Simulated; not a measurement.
Molecule: fluorosilane, sum formula SiH3F (charge 0, singlet). 
Coordinates optimised at B3LYP-D3(BJ)/def2-TZVP:
```
Si
F 1 1.6061
H 1 1.4771 2 108.27
H 1 1.4771 3 110.64 2 -118.50
H 1 1.4771 3 110.64 4 -122.99
```
Charge 0, spin multiplicity 1.

Basis-set convergence of Hartree-Fock and CCSD(T) correlation energies (hartree) with the program. Cores are frozen in the correlated levels unless marked. No spin-orbit coupling. Non-relativistic.

| basis | functions | E(HF) | E(corr, CCSD(T)) |
|---|---|---|---|
| cc-pV(D+d)Z | 52 | -390.17332 | -0.32298 |
| cc-pV(T+d)Z | 111 | -390.23008 | -0.41607 |
| cc-pV(Q+d)Z | 209 | -390.24433 | -0.44858 |
| cc-pV(5+d)Z | 356 | -390.24736 | -0.46012 |

Extrapolating the two largest sets (X = 4 and 5) as X^-3: E(corr) = (125·(-0.46012) - 64·(-0.44858))/61 = -0.4722 Eh, an estimate of the basis-set limit. The largest set recovers 97.4 % of it, the smallest 68.4 %.
